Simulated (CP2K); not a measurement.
**SiNH5 (Si(NH2)H3) at PM3**

Aim: the vertical ionisation energy of SiNH5 (Si(NH2)H3) at PM3, from 2 runs. 

The results are computed with CP2K 2026.2.

2 further runs of the same task are left out: 1 that didn't finish, 1 set aside as unsound or not needed.

### Step 1. The system as given

The species is SiNH5 (7 atoms), meant as a singlet with charge 0. As SMILES, `[H][Si]([H])([H])N`. Geometry: relaxed at GFN2-xTB.

Bond lengths: Si1–N2 1.723 Å, N2–H3 1.007 Å, N2–H4 1.007 Å, Si1–H5 1.460 Å, Si1–H6 1.461 Å, Si1–H7 1.472 Å. Angles: Si1–N2–H3 118.6°, Si1–N2–H4 118.6°, N2–Si1–H5 105.0°, N2–Si1–H6 105.1°, N2–Si1–H7 115.3°, H3–N2–H4 109.5°, H5–Si1–H6 113.3°, H5–Si1–H7 109.2°, H6–Si1–H7 109.1°.

### Step 2. Energy and forces at PM3

Input file molecule.xyz:

```xyz
7

Si    -0.000690     0.002380    -0.682990
N      0.090660     0.178690     1.028560
H      0.707680    -0.428190     1.543790
H     -0.763660     0.307400     1.545850
H      1.387750    -0.009920    -1.135540
H     -0.747920     1.169350    -1.146100
H     -0.673820    -1.219710    -1.153570
```

Input file cp2k_ase.py:

```python
import numpy as np
from ase.io import read
from ase.calculators.cp2k import CP2K

atoms = read("molecule.xyz")
atoms.set_cell([14.2, 14.4, 14.7])
atoms.center()
inp = """
&FORCE_EVAL
 METHOD Quickstep
 &DFT
  &QS
   METHOD PM3
   EPS_DEFAULT 1.0E-10
   &SE
    &COULOMB
     CUTOFF [angstrom] 50
     RC_RANGE [angstrom] 0
    &END COULOMB
    &EXCHANGE
     CUTOFF [angstrom] 50
     RC_RANGE [angstrom] 0
    &END EXCHANGE
   &END SE
  &END QS
  &POISSON
   PERIODIC NONE
   POISSON_SOLVER ANALYTIC
  &END POISSON
  &SCF
   SCF_GUESS ATOMIC
   EPS_SCF 1.0E-07
   MAX_SCF 50
   &OT
    MINIMIZER DIIS
    PRECONDITIONER FULL_ALL
   &END OT
   &OUTER_SCF
    EPS_SCF 1.0E-07
    MAX_SCF 10
   &END OUTER_SCF
  &END SCF
  &PRINT
   &MOMENTS
    PERIODIC F
    REFERENCE COM
    MAX_MOMENT 1
   &END MOMENTS
   &MO_CUBES
    NLUMO 1
    NHOMO -1
    WRITE_CUBE F
   &END MO_CUBES
   &HIRSHFELD OFF
   &END HIRSHFELD
  &END PRINT
 &END DFT
 &SUBSYS
 &END SUBSYS
&END FORCE_EVAL
"""
cp2k = CP2K(command="cp2k.psmp -s", label="mol", inp=inp, basis_set=None, basis_set_file=None, potential_file=None, pseudo_potential=None, xc=None, cutoff=None, max_scf=None, charge=None, uks=False,
            force_eval_method=None, print_level="LOW", poisson_solver=None, stress_tensor=False)
atoms.calc = cp2k
e = atoms.get_potential_energy()
f = atoms.get_forces()
print(f"energy = {e:.6f} eV")
print("forces (eV/angstrom):")
for s, v in zip(atoms.get_chemical_symbols(), f):
    print(f"{s:2s} {v[0]:10.5f} {v[1]:10.5f} {v[2]:10.5f}")
```

Command:

```
$ OMP_NUM_THREADS=1 python cp2k_ase.py
```

Output:

```text
energy = -311.753160 eV
forces (eV/angstrom):
Si   -0.13474   -0.27244   -1.09794
N     0.07125    0.14979    2.59752
H    -0.31873    0.15532   -0.20578
H     0.30949   -0.15230   -0.19722
H     0.42580    0.02858   -0.45558
H    -0.20068    0.36818   -0.44604
H    -0.15239   -0.27713   -0.19495
```

mol.out:

```text
CP2K| version string:                                       CP2K version 2026.2
 CP2K| Input file name                                                   mol.inp

[... 22 lines left out ...]
 *** WARNING in qs_kind_types.F:2264 :: Information provided in the input ***
[... 86 lines left out ...]
  Heat of formation [kcal/mol]:                                -2.01561635033002
[... 20 lines left out ...]
  *** SCF run converged in     3 steps ***
[... 11 lines left out ...]
  outer SCF iter =    2 RMS gradient =   0.28E-07 energy =        -11.4567183246
[... 3 lines left out ...]
 SE_DIPOLE| Moment [a.u.]           0.15374980       0.31703727      -0.13484007
[... 3 lines left out ...]
 *** WARNING in qs_scf_post_se.F:140 :: Printing of MO cube files not ***
[... 28 lines left out ...]
 -------------------------------------------------------------------------------
```

It took 1.9 s on 1 thread of Intel Xeon Platinum 8488C (Sapphire Rapids), shared host; peak memory 0.19 GiB.

### Step 3. The doublet cation at the same level

molecule.xyz is that of step 2.

Input file run.py:

```python
import numpy as np
from ase.io import read
from ase.calculators.cp2k import CP2K

atoms = read("molecule.xyz")
atoms.set_cell([14.2, 14.4, 14.7])
atoms.center()
template = """
&FORCE_EVAL
  METHOD QUICKSTEP
  &DFT
    CHARGE 1
    MULTIPLICITY 2
    SPIN_POLARIZED T
    &QS
      METHOD PM3
      EPS_DEFAULT 1.0E-10
      &SE
        &COULOMB
          CUTOFF [angstrom] 50
          RC_RANGE [angstrom] 0
        &END COULOMB
        &EXCHANGE
          CUTOFF [angstrom] 50
          RC_RANGE [angstrom] 0
        &END EXCHANGE
      &END SE
    &END QS
    &POISSON
      PERIODIC NONE
      POISSON_SOLVER ANALYTIC
    &END POISSON
    &SCF
      SCF_GUESS ATOMIC
      EPS_SCF 1.0E-07
      MAX_SCF 30
      &OT ON
        MINIMIZER DIIS
        PRECONDITIONER FULL_SINGLE_INVERSE
      &END OT
      &OUTER_SCF
        EPS_SCF 1.0E-07
        MAX_SCF 5
      &END OUTER_SCF
    &END SCF
    &PRINT
      &MOMENTS
        PERIODIC F
        REFERENCE COM
        MAX_MOMENT 1
      &END MOMENTS
      &MO_CUBES
        NLUMO 3
        NHOMO -1
        WRITE_CUBE F
      &END MO_CUBES
      &HIRSHFELD OFF
      &END HIRSHFELD
    &END PRINT
  &END DFT
  &SUBSYS
  &END SUBSYS
&END FORCE_EVAL
"""
calc = CP2K(command="cp2k.psmp -s", label="molecule", inp=template, basis_set=None, basis_set_file=None, potential_file=None, pseudo_potential=None, xc=None, cutoff=None, max_scf=None, charge=None, uks=False,
            force_eval_method=None, print_level="LOW", poisson_solver=None, stress_tensor=False)
atoms.calc = calc
print("E / eV:", round(atoms.get_potential_energy(), 6))
forces = atoms.get_forces()
print(np.array2string(forces, precision=5, suppress_small=True))
print("largest force / (eV/A): %.4f" % np.linalg.norm(forces, axis=1).max())
```

Command:

```
$ OMP_NUM_THREADS=1 python run.py
```

Output:

```text
E / eV: -303.476657
[[ 0.44883  0.7899  -2.31535]
 [-1.15932 -2.27568  2.36822]
 [ 0.14095  0.94474  0.06343]
 [ 0.66555  0.67983  0.0715 ]
 [ 0.26095 -0.03544 -0.23722]
 [-0.17675  0.19333 -0.23625]
 [-0.1802  -0.29668  0.28568]]
largest force / (eV/A): 3.4830
```

molecule.out:

```text
CP2K| version string:                                       CP2K version 2026.2
 CP2K| Input file name                                              molecule.inp

[... 19 lines left out ...]
 *** WARNING in qs_kind_types.F:2264 :: Information provided in the input ***
[... 98 lines left out ...]
  Heat of formation [kcal/mol]:                               195.06622076920598
[... 33 lines left out ...]
  Heat of formation [kcal/mol]:                               188.84509616681896
[... 31 lines left out ...]
  Total energy [eV]:                                         -303.47665689347895
[... 7 lines left out ...]
 SE_DIPOLE| Dipole type                                             non-periodic
[... 4 lines left out ...]
 *** WARNING in qs_scf_post_se.F:140 :: Printing of MO cube files not ***
[... 28 lines left out ...]
 -------------------------------------------------------------------------------
```

It took 2.4 s on 1 thread of Intel Xeon Platinum 8488C (Sapphire Rapids), shared host; peak memory 0.19 GiB.

### Step 4. Results

Level: PM3.

| quantity | value |
| --- | --- |
| singlet SiNH5: total energy | -11.45672 Eh |
| singlet SiNH5: dipole moment | 0.96 D |
| singlet SiNH5: heat of formation | -2.0 kcal/mol |
| doublet cation: total energy | -11.15256 Eh |
| doublet cation: heat of formation | 188.8 kcal/mol |
| vertical ionisation energy (to the doublet cation) | 8.277 eV |

**Reading.** Removing an electron at fixed nuclei costs 8.28 eV (799 kJ/mol).
